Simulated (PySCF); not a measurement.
Structure from 2D NMR

Compound of formula C4H11N. Correlations simulated from computed shifts and couplings:

HSQC (one-bond C–H):
```csv
δH,δC,"1J(C,H) (Hz)"
1.07,34.1,132
```

HMBC (two and three bonds, |J| ≥ 2.5 Hz):
```csv
δH,δC [abs. J in Hz]
1.07,"46.3 [3.3], 34.1 [4.6]"
```

Carbons without hydrogens: δ 46.3.

All values are calculated (PySCF): GIAO PBE0/pcSseg-1 shieldings, spin–spin couplings from B3LYP/pcJ-1 (spin–dipole term only in couplings to heteroatoms), geometry: PBE0-D3(BJ)/def2-SVP. A single conformation, gas phase, averaged over atoms made equivalent by symmetry, fast rotation or ring inversion, relativity neglected.

δ = σ(ref) − σ, references computed at the same level: 1H and 13C vs TMS.

Exchangeable hydrogens are left out of these lists, and C,H couplings along chains are those of one rotamer, so weak HMBC peaks may be missing or extra.

**Question.** Which molecule is this?

**Answer.** `C(C)(C)(C)N`.

Structure with atom numbers: `[CH3:1][C:2]([CH3:3])([CH3:4])[NH2:5]`; H(Xn) means a hydrogen on atom n.

- δC 46.3 is C2, a fully substituted sp3 carbon bonded to N.
- δC 34.1 is C1/C3/C4, a methyl carbon (δH 1.07).
- HMBC from δH 1.07 reaches the proton-free carbon C2.

OH/NH shifts are gas-phase values; hydrogen bonding in solution moves them, usually downfield. Shifts are as computed. Against solution values, carbons near 30 ppm lie about +2 ppm off and those near 130 ppm about +4 ppm. Of 246 compounds with measured shifts, 49 miss one by over three times the rms of a fit or turn the order of signals round; such compounds aren't used in these exercises.

Wall time of the runs with 16 atoms in the input: PBE0/pcSseg-1 NMR shielding, 9.6 s; B3LYP/pcJ-1 indirect spin-spin coupling, 23 s. They ran on one thread (processor not recorded). Each time covers all that its run computed.
